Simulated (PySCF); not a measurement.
Order these species by their calculated properties.

All species are isolated and taken at one optimised geometry, non-relativistic unless stated. Electronic properties by PySCF.

Dipoles, sizes and rotational constants follow the conformer. The torsions of the flexible species, by atom-mapped SMILES:
- `[CH:1]#[C:2][P@:3](=[O:4])([OH:5])[CH2:6][CH3:7]`: C2–P3–C6–C7 55°, H–O5–P3–C2 114°
- `[CH3:1][CH2:2][CH2:3][F:4]`: C1–C2–C3–F4 180°
- `[SiH3:1][N:2]([SiH3:3])[c:4]1[cH:5][cH:6][s:7][cH:8]1`: Si1–N2–C4–C5 -154°
- `[CH3:1][NH2+:2][CH2:3][CH2:4][C:5]([F:6])([F:7])[F:8]`: C1–N2–C3–C4 -110°, N2–C3–C4–C5 60°, C3–C4–C5–F6 49°
- `[CH:1]#[C:2][C:3]#[C:4]/[CH:5]=[CH:6]\[C:7]([F:8])([F:9])[F:10]`: C5–C6–C7–F8 60°
- `[CH3:1][C@@H:2]([F:3])[Si:4]([NH2:5])([NH2:6])[CH2:7][F:8]`: C1–C2–Si4–N5 58°, C2–Si4–C7–F8 177°, H–N5–Si4–C2 158°, H–N5–Si4–C2 -64°, H–N6–Si4–C2 -37°, H–N6–Si4–C2 -175°
- `[CH3:1][O:2]/[CH:3]=[P:4]/[C:5]([CH3:6])=[O:7]`: C1–O2–C3–P4 180°, C3–P4–C5–C6 180°
- `[N:1]#[C:2][C@H:3]1[CH2:4][Si@H:5]([S:6][SiH3:7])[CH2:8]1`: C4–Si5–S6–Si7 -171°
- `[CH2:1]=[CH:2][PH:3][C:4](=[O:5])[O:6][CH3:7]`: C1–C2–P3–C4 114°, C2–P3–C4–O5 -126°, P3–C4–O6–C7 177°
- `[CH3:1][O:2][CH:3]=[O:4]`: C1–O2–C3–O4 0°
- `[CH:1]#[C:2][Si@H:3]([SiH3:4])[O:5][SiH3:6]`: C2–Si3–O5–Si6 60°

(1) Rank by HOMO–LUMO gap, highest first (CAM-B3LYP/def2-SVPD at GFN2-xTB geometries).
A. `C[C@@H](Cl)C#N` (C3H4ClN)
B. `CCCF` (C3H7F)
C. `O=C1CCC(=O)O1` (C4H4O3)
D. `[SiH3]N([SiH3])c1ccsc1` (C4H9NSSi2)
E. `C#C[P@](=O)(O)CC` (C4H7O2P)

(2) Give the two extremes of that set in kcal/mol.

(3) Rank by electronic spatial extent ⟨r²⟩ about the centre of nuclear charge, lowest first (CAM-B3LYP/def2-SVPD at GFN2-xTB geometries).
A. `C[C@@H](Cl)C#N` (C3H4ClN)
B. `C(#C/C=C\C(F)(F)F)C#C` (C7H3F3)
C. `O=C1CCC(=O)O1` (C4H4O3)
D. `C[NH2+]CCC(F)(F)F` ([C4H9F3N]+)
E. `C[C@@H](F)[Si](N)(N)CF` (C3H10F2N2Si)
F. `CCCF` (C3H7F)
G. `CO/C=P/C(C)=O` (C4H7O2P)

(4) Rank by lowest triplet excitation (Tamm–Dancoff), lowest first (TDA CAM-B3LYP/def2-SVPD at GFN2-xTB geometries).
A. `C[C@@H](F)[Si](N)(N)CF`
B. `C[C@@H](Cl)C#N`
C. `N#C[C@H]1C[Si@H](S[SiH3])C1`
D. `C#C[Si@H]([SiH3])O[SiH3]`
E. `C=CPC(=O)OC`
F. `O=COC`
G. `C#CC#C/C=C\C(F)(F)F`

(5) Rank by static isotropic polarisability, highest first (CAM-B3LYP/def2-SVPD at GFN2-xTB geometries).
A. `C#C[P@](=O)(O)CC`
B. `C[NH2+]CCC(F)(F)F`
C. `O(C)C(=O)PC=C`
D. `C#CC#C/C=C\C(F)(F)F`

(6) By how much do the two ends of that ranking differ?

(7) Rank by HOMO energy, lowest first (CAM-B3LYP/def2-SVPD at GFN2-xTB geometries).
A. `COC=O`
B. `C[NH2+]CCC(F)(F)F`
C. `[SiH3]N([SiH3])c1ccsc1`
D. `C[C@@H](F)[Si](N)(N)CF`
E. `C#CC#C/C=C\C(F)(F)F`
F. `C#C[P@](=O)(O)CC`

(8) Rank by lowest singlet excitation, highest first (TDDFT CAM-B3LYP/def2-SVPD at GFN2-xTB geometries).
A. `C#C[P@](=O)(O)CC`
B. `C=CPC(=O)OC`
C. `[Si](N)(N)(CF)[C@@H](C)F`
D. `Cn1nc(C)pc1C`

(9) By how much do the two ends of that ranking differ?

Results:

(1) B (12.16 eV), A (10.78 eV), E (10.33 eV), C (10.17 eV), D (7.93 eV).

(2) `[SiH3]N([SiH3])c1ccsc1`: 183 kcal/mol; `CCCF` (1-fluoropropane): 280 kcal/mol.

(3) F (368 bohr²), A (543 bohr²), C (657 bohr²), D (978 bohr²), G (1239 bohr²), E (1313 bohr²), B (1710 bohr²).

(4) G (2.79 eV), E (4.12 eV), D (4.99 eV), F (5.46 eV), C (5.71 eV), B (5.91 eV), A (6.26 eV).

(5) D (95.4 au), C (82.3 au), A (73.7 au), B (55.0 au).

(6) By 40.4 au, between `C#CC#C/C=C\C(F)(F)F` and `C[NH2+]CCC(F)(F)F`.

(7) B (-16.54 eV), A (-9.97 eV), F (-9.69 eV), D (-8.78 eV), E (-8.60 eV), C (-7.32 eV).

(8) C (6.58 eV), A (6.15 eV), D (5.49 eV), B (5.33 eV).

(9) By 1.25 eV, between `C[C@@H](F)[Si](N)(N)CF` and `C=CPC(=O)OC`.

Timing: 14 timed runs behind this (TDDFT CAM-B3LYP/def2-SVPD; inputs of 8 to 18 atoms) needed 7.8 s to 2.3 min of wall time each (median 58 s), on one thread of various Arm Neoverse and Intel Xeon processors (where recorded). Some hosts were shared with other jobs, which can slow a run.
